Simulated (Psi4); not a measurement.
# C6H12 (3-methyl-1-pentene) at r2SCAN/6-31G(d) (spherical functions)

What is the energy change on altering one bond length of C6H12 (3-methyl-1-pentene) at r2SCAN/6-31G* (spherical functions)? 

The results are computed with Psi4 1.11.

**1. The system as given**

C6H12 has 18 atoms, charge 0, and is taken as a singlet. As SMILES, `C=CC(C)CC`. Geometry: relaxed at PBE0-D4/def2-TZVP. This is one conformer, not always the lowest.

Some bond lengths: C1–C2 1.325 Å, C2–C3 1.495 Å, C3–C4 1.526 Å, C3–C5 1.531 Å, C5–C6 1.518 Å, C1–H7 1.086 Å, C1–H8 1.084 Å, C2–H9 1.091 Å, C3–H10 1.098 Å, C4–H11 1.092 Å, C4–H12 1.094 Å, C4–H13 1.093 Å, C5–H14 1.096 Å, C5–H15 1.097 Å, C6–H16 1.094 Å, C6–H17 1.092 Å. Some angles: C1–C2–C3 125.7°, C2–C3–C4 110.3°, C2–C3–C5 111.2°, C4–C3–C5 110.6°, C3–C5–C6 113.9°, C1–C2–H9 119.0°, C3–C2–H9 115.3°, C2–C1–H7 121.3°, C2–C1–H8 121.7°, C2–C3–H10 108.0°.

**2. Energy and gradient at r2SCAN/6-31G(d) (spherical functions)**

The input, job.json:

```json
{
  "schema_name": "qcschema_input",
  "schema_version": 1,
  "molecule": {
    "schema_name": "qcschema_molecule",
    "schema_version": 2,
    "symbols": ["C", "C", "C", "C", "C", "C", "H", "H", "H", "H", "H", "H", "H", "H", "H", "H", "H", "H"],
    "geometry": [-2.48650163, 3.43452054, -1.31199905, -1.58918408, 1.8526308, 0.40940916, -0.73890181, -0.79897621, -0.07231982, -2.34456431, -2.65321327, 1.44307046, 2.06543286, -1.1274484, 0.56017152, 3.81743574, 0.4360543, -1.08668701, -2.66050762, 2.88170006, -3.28060235, -3.08233228, 5.33256146, -0.82365603, -1.44246575, 2.48209857, 2.36690087, -0.99460065, -1.19763283, -2.09170005, -4.34300637, -2.48198519, 0.95901711, -2.152776, -2.29932426, 3.47155917, -1.75362805, -4.6001981, 1.0860445, 2.54200289, -3.13409188, 0.37945701, 2.35548692, -0.64732568, 2.55604356, 3.60011724, -0.06466643, -3.08040476, 5.79405148, 0.13280995, -0.57500587, 3.41396032, 2.45254326, -0.90933621],
    "molecular_charge": 0,
    "molecular_multiplicity": 1,
    "fix_symmetry": "c1",
    "fix_com": true,
    "fix_orientation": true
  },
  "driver": "gradient",
  "model": {
    "method": "r2scan",
    "basis": "6-31G*"
  },
  "keywords": {
    "puream": true,
    "e_convergence": 1e-09,
    "d_convergence": 1e-08,
    "scf_type": "pk",
    "dft_radial_points": 99,
    "dft_spherical_points": 590,
    "scf_properties": ["MAYER_INDICES", "WIBERG_LOWDIN_INDICES", "MULLIKEN_CHARGES"]
  }
}
```

The run is started by

```console
$ psi4 --qcschema job.json -n 1 --memory 2200MB
```

stdout:

```text
[...]
  Running in c1 symmetry.
[...]
  Nuclear repulsion =  240.732335785004068
[...]
  Multiplicity = 1
[...]
  Nalpha       = 24
  Nbeta        = 24
[...]
    Number of basis functions: 108
[...]
   @RKS iter   1:  -235.11566165878347   -2.44115e-01   9.24226e-03 DIIS/ADIIS
[...]
   @RKS iter  12:  -235.67643875664103   -4.54747e-12   9.40950e-09 DIIS
[...]
    Orbital Energies [Eh]
    ---------------------
    Doubly Occupied:
       1A    -10.041789     2A    -10.036789     3A    -10.031757
       4A    -10.025661     5A    -10.024375     6A    -10.019018
       7A     -0.784059     8A     -0.712487     9A     -0.684176
      10A     -0.597615    11A     -0.557116    12A     -0.514227
      13A     -0.427005    14A     -0.418986    15A     -0.396754
      16A     -0.381234    17A     -0.376715    18A     -0.343617
      19A     -0.333526    20A     -0.310494    21A     -0.301101
      22A     -0.289257    23A     -0.284370    24A     -0.226730
[...]
  @RKS Final Energy:  -235.67643875664103
   => Energetics <=
    Nuclear Repulsion Energy =            240.7323357850040679
    One-Electron Energy =                -792.4183552860439477
    Two-Electron Energy =                 352.9307742059324937
    DFT Exchange-Correlation Energy =     -36.9211934615335906
    Empirical Dispersion Energy =           0.0000000000000000
    VV10 Nonlocal Energy =                  0.0000000000000000
    Total Energy =                       -235.6764387566410335
[...]
 Multipole Moments:
 ------------------------------------------------------------------------------------
     Multipole            Electronic (a.u.)      Nuclear  (a.u.)        Total (a.u.)
 ------------------------------------------------------------------------------------
 L = 1.  Multiply by 2.5417464519 to convert [e a0] to [Debye]
 Dipole X            :          6.4193115           -6.3813973            0.0379142
 Dipole Y            :         -5.8207429            5.7178955           -0.1028474
 Dipole Z            :          0.3421799           -0.2918115            0.0503684
 Magnitude           :                                                    0.1206318
[...]
  Mulliken Charges: (a.u.)
   Center  Symbol    Alpha    Beta     Spin     Total
       1     C     3.20257  3.20257  0.00000 -0.40513
       2     C     3.02908  3.02908  0.00000 -0.05815
       3     C     3.08258  3.08258  0.00000 -0.16516
       4     C     3.26157  3.26157  0.00000 -0.52314
       5     C     3.15372  3.15372  0.00000 -0.30744
       6     C     3.26261  3.26261  0.00000 -0.52523
       7     H     0.41886  0.41886  0.00000  0.16228
       8     H     0.41691  0.41691  0.00000  0.16617
       9     H     0.42603  0.42603  0.00000  0.14794
      10     H     0.42376  0.42376  0.00000  0.15248
      11     H     0.40999  0.40999  0.00000  0.18002
[...]
  -Total Gradient:
     Atom            X                  Y                   Z
    ------   -----------------  -----------------  -----------------
       1        0.003420425034    -0.006148169603     0.006479791635
       2       -0.002632229869     0.003908532326    -0.006509920435
       3        0.000514178566    -0.000289058438     0.001976684401
       4        0.001344582509     0.001572595429    -0.001235413839
       5       -0.001188072026     0.001451181674    -0.001585630640
       6       -0.001424094584    -0.001426891190     0.001091528228
       7        0.000397853952     0.000499119204     0.003003079670
       8        0.001046569364    -0.003048077257    -0.000249577802
       9       -0.000431171962    -0.000548256931    -0.003327615979
      10        0.000353710869     0.000859409002     0.003277462703
      11        0.003012000832    -0.000305717104     0.000668374070
      12       -0.000278097730    -0.000465245353    -0.003040757511
[...]
```

Wall time 2.4 min (1 thread of AMD EPYC 7R32 (Zen 2), shared host); peak memory 1.1 GiB.

**3. The distorted shape at the same level**

The input, c6h12_ase.py:

```python
import numpy as np
from ase.calculators.psi4 import Psi4
from ase import Atoms

mol = Atoms(['C', 'C', 'C', 'C', 'C', 'C', 'H', 'H', 'H', 'H', 'H', 'H', 'H', 'H', 'H', 'H', 'H', 'H'], positions=[
    [-1.251737, 1.497298, -0.722439],
    [-0.776897, 0.660198, 0.188491],
    [-0.326947, -0.742972, -0.066429],
    [-1.176627, -1.724192, 0.735481],
    [1.157043, -0.916792, 0.268271],
    [2.084163, -0.089422, -0.603209],
    [-1.343817, 1.204758, -1.764179],
    [-1.567037, 2.501698, -0.464019],
    [-0.699257, 0.993298, 1.224351],
    [-0.462257, -0.953932, -1.135039],
    [-2.234157, -1.633582, 0.479331],
    [-1.075137, -1.536922, 1.808911],
    [-0.863917, -2.754492, 0.546551],
    [1.409233, -1.978662, 0.172641],
    [1.310533, -0.662722, 1.324441],
    [1.969163, -0.354392, -1.658239],
    [3.130143, -0.249892, -0.332439],
    [1.806590, 1.297830, -0.481200],
])
calc = Psi4(atoms=mol, method='r2scan', basis='6-31G*', memory='2200MB', num_threads=1, charge=0, multiplicity=1, label='calc')
calc.psi4.set_options({'puream': True, 'e_convergence': 1e-09, 'd_convergence': 1e-08, 'scf_type': 'pk', 'dft_radial_points': 99, 'dft_spherical_points': 590})
mol.calc = calc

forces = mol.get_forces()
print(f'energy: {mol.get_potential_energy():.6f} eV')
print('forces / eV A^-1')
print(np.round(forces, 5))
```

The run is started by

```console
$ python c6h12_ase.py
```

calc.dat (excerpt; [...] marks lines left out):

```text
[...]
  Running in c1 symmetry.
[...]
  Nuclear repulsion =  239.740287381113149
[...]
  Multiplicity = 1
[...]
  Nalpha       = 24
  Nbeta        = 24
[...]
    Number of basis functions: 108
[...]
   @RKS iter   1:  -235.07279136470197   -3.00187e-01   9.22631e-03 ADIIS/DIIS
[...]
   @RKS iter  12:  -235.64045820707011   -3.31113e-11   9.65877e-09 DIIS
[...]
  @RKS Final Energy:  -235.64045820707011
   => Energetics <=
    Nuclear Repulsion Energy =            239.7402873811131485
    One-Electron Energy =                -790.4285149846881495
    Two-Electron Energy =                 351.8744846181731418
    DFT Exchange-Correlation Energy =     -36.8267152216682518
    Empirical Dispersion Energy =           0.0000000000000000
    VV10 Nonlocal Energy =                  0.0000000000000000
    Total Energy =                       -235.6404582070701110
[...]
 Multipole Moments:
 ------------------------------------------------------------------------------------
     Multipole            Electronic (a.u.)      Nuclear  (a.u.)        Total (a.u.)
 ------------------------------------------------------------------------------------
[...]
  -Total Gradient:
     Atom            X                  Y                   Z
    ------   -----------------  -----------------  -----------------
       1        0.003973851047    -0.005757390812     0.006234768917
       2       -0.002292925163     0.003849407278    -0.006548494954
       3        0.001255402940    -0.000406316343     0.002124986252
       4        0.001205461046     0.001595150361    -0.001239777860
       5       -0.000350666285    -0.007447370079    -0.001864252809
       6        0.013629994256    -0.070583562327    -0.007358732710
       7        0.000217102117     0.000425904313     0.002997659645
       8        0.001093835900    -0.003005365839    -0.000309118500
       9       -0.000526933976    -0.000539796320    -0.003258504969
      10        0.000301283113     0.000841864482     0.003267964383
      11        0.002912124118    -0.000310471770     0.000690329962
      12       -0.000255378540    -0.000473080181    -0.003034279899
[...]
```

The script printed:

```text
energy: -6412.103471 eV
forces / eV A^-1
[[-0.20434  0.29606 -0.3206 ]
 [ 0.11791 -0.19794  0.33674]
 [-0.06456  0.02089 -0.10927]
 [-0.06199 -0.08203  0.06375]
 [ 0.01803  0.38296  0.09586]
 [-0.70088  3.62955  0.3784 ]
 [-0.01116 -0.0219  -0.15415]
 [-0.05625  0.15454  0.0159 ]
 [ 0.0271   0.02776  0.16756]
 [-0.01549 -0.04329 -0.16805]
 [-0.14975  0.01597 -0.0355 ]
 [ 0.01313  0.02433  0.15603]
 [ 0.04149 -0.16203 -0.0225 ]
 [ 0.11397 -0.18105 -0.08852]
 [ 0.03394  0.01815  0.15321]
 [-0.10294  0.25771 -0.14177]
 [ 0.1079   0.26369  0.09021]
 [ 0.8954  -4.40624 -0.41883]]
```

Wall time 2.4 min (1 thread of AMD EPYC 7R32 (Zen 2), shared host); peak memory 1.1 GiB.

**4. What came out**

At r2SCAN/6-31G* (spherical functions):

```
                                                          quantity          value
                                         first shape: total energy  -235.67644 Eh
                                        first shape: dipole moment         0.31 D
                                          first shape: HOMO energy       -6.17 eV
                                          first shape: LUMO energy        0.04 eV
                                        first shape: HOMO–LUMO gap        6.21 eV
                             first shape: largest force on an atom     0.492 eV/Å
                                     distorted shape: total energy  -235.64046 Eh
                                    distorted shape: dipole moment         0.60 D
                                      distorted shape: HOMO energy       -6.13 eV
                                      distorted shape: LUMO energy        0.05 eV
                                    distorted shape: HOMO–LUMO gap        6.18 eV
                         distorted shape: largest force on an atom     4.516 eV/Å
energy change with the C6–H18 bond stretched from 1.092 to 1.420 Å       0.979 eV
```

**Reading.** With the C6–H18 bond stretched from 1.092 to 1.420 Å the energy rises by 0.98 eV (94.5 kJ/mol). The first shape isn't relaxed at this level, so the change isn't measured from a minimum. The largest force (first shape) is 0.49 eV/Å: the shape isn't a stationary point for this species at this level. Mulliken charges (first shape) run from -0.53 on C6 to +0.18 on H18; they depend strongly on the basis.
